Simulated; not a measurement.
Harmonic frequencies (cm⁻¹) at PBE0-D4/def2-TZVP from the program: 168, 415, 507, 663, 692, 708, 808, 864, 932, 937, 1002, 1029, 1117, 1147, 1205, 1281, 1325, 1347, 1464, 1481, 1657, 3013, 3069, 3091, 3146, 3210, 3238.

Task: Which molecule is it?
A. `C=C1CCS1`
B. `C1=CSCC1`
C. `C#CCCS`
D. `C=C1SC1C`

Result: B.

Wall times of runs on species here: PBE0-D4/def2-TZVP vibrational analysis (4 runs), 78 s to 2.5 min each. They ran on 4 threads (processor not recorded). Development build of the program.
